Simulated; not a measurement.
Diatomic ClO, multiplicity 2 (the spin of the measured ground state).

| level | bond energy D_e (eV) |
|---|---|
| SVWN5/def2-TZVPP | 4.501 |
| PBE/def2-TZVPP | 3.504 |
| r2SCAN/def2-TZVPP | 3.038 |
| B3LYP/def2-TZVPP | 2.845 |
| PBE0/def2-TZVPP | 2.896 |
| BHLYP/def2-TZVPP | 2.155 |
| CAM-B3LYP/def2-TZVPP | 2.803 |
| wB97X-V/def2-TZVPP | 2.885 |
| wB97M-V/def2-TZVPP | 2.877 |
| B2PLYP/def2-TZVPP | 2.716 |
| CCSD/def2-TZVPP | 2.264 |
| CCSD/def2-QZVPP | 2.402 |
| CCSD(T)/def2-TZVPP | 2.502 |
| CCSD(T)/def2-QZVPP | 2.660 |

The rows run from 2.155 (BHLYP/def2-TZVPP) to 4.501 eV (SVWN5/def2-TZVPP). From def2-TZVPP to def2-QZVPP CCSD(T) changes by 0.157. The 10 functionals in def2-TZVPP without D3 or D4 span 2.346, from BHLYP to SVWN5.

D_e counts from the fitted minimum to each atom's lowest state at the same level, without counterpoise.

Correlated levels freeze the cores.

The values were computed with Gaussian orbitals. Each number belongs to the level named beside it.
